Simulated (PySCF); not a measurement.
One of the candidates below gave these computed data.

All candidates are C4H11N.

* 1H NMR: chemical shifts (computed TMS as zero) by class: 1.14 (9 H), 0.62 (2 H) ppm [GIAO PBE0/pcSseg-1]
* Dipole: 1.20 D [PBE0/pcSseg-1]
* NMR, other nuclei: isotropic shieldings of nuclei other than C and H, by class: 194 (1 N) ppm [GIAO PBE0/pcSseg-1]
* 13C NMR: chemical shifts (computed TMS as zero) by class: 49.0 (1 C), 34.4 (3 C) ppm [GIAO PBE0/pcSseg-1]
* Rotational structure: rotational constants A, B, C: 4.633, 4.608, 4.508 GHz [GFN2-xTB]

The electronic properties come from PySCF, for the isolated species, density fitting. Levels stand in brackets. Isolated species at its GFN2-xTB geometry, gas phase. Each NMR value is the plain mean over a class of atoms that symmetry, rotation or inversion makes alike.

Question: Which candidate is it?
A. `CCNCC`
B. `CC(C)(C)N`
C. `CNC(C)C`

Answer: B. It is `CC(C)(C)N`. Numbering: `[CH3:1][C:2]([CH3:3])([CH3:4])[NH2:5]`. Its formula, C4H11N, gives 0 degrees of unsaturation, so no ring and no π bond. 4 carbons fall into 2 classes; from least to most shielded: sp3 carbon bound to nitrogen [C2] (49.0 ppm), methyl carbon [C1/C3/C4] (34.4 ppm, 3 C, up to 5.2 ppm apart in this geometry). Hydrogen classes from least to most shielded: 9 H on 3 methyl carbons, C1/C3/C4 (1.14 ppm), 2 H on a primary amine nitrogen, N5 (0.62 ppm). The other shieldings belong to: 194 ppm, primary amine nitrogen [N5]. The optimised geometry has point group Cs and is an asymmetric top.

The others, at the same levels:
- `CNC(C)C` fails: it has 3 carbon classes against 2; its computed 13C shifts are 55.1 (1 C), 37.8 (1 C), 25.0 (2 C) ppm, 1H shifts are 2.60 (3 H), 2.59 (1 H), 1.05 (6 H), 0.20 (1 H) ppm and rotational constant A is 7.581 GHz (against 4.633 GHz).
- `CCNCC` fails: its computed 13C shifts are 50.1 (2 C), 18.3 (2 C) ppm, 1H shifts are 2.77 (4 H), 1.21 (6 H), -0.53 (1 H) ppm and rotational constant A is 17.641 GHz (against 4.633 GHz).

Each candidate is one conformer, not necessarily the lowest. Dipoles, sizes and rotational constants follow the conformer. The torsions of the flexible species, by atom-mapped SMILES:
- `[CH3:1][C:2]([CH3:3])([CH3:4])[NH2:5]`: H–N5–C2–C1 -59°, H–N5–C2–C1 60°
- `[CH3:1][NH:2][CH:3]([CH3:4])[CH3:5]`: C1–N2–C3–C4 -74°
- `[CH3:1][CH2:2][NH:3][CH2:4][CH3:5]`: C1–C2–N3–C4 178°, C2–N3–C4–C5 -178°

Timing: 4 timed runs behind this (inputs of 16 atoms) took 12 to 24 s of wall time each, on one thread (processor not recorded).
